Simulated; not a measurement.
# 1T (CdI2-type) PbI₂

Calculation: r²SCAN+rVV10 (PAW).

Cell: relaxed at this level.

```yaml
interlayer_binding_energy: 11.2 meV/Å²
layer_repeat_distance: 7.052 Å
gap_between_the_layers: 3.290 Å
```

Spin–orbit coupling is not included; it can shift volumes and moduli of such heavy elements.

Computed values are for the static lattice.
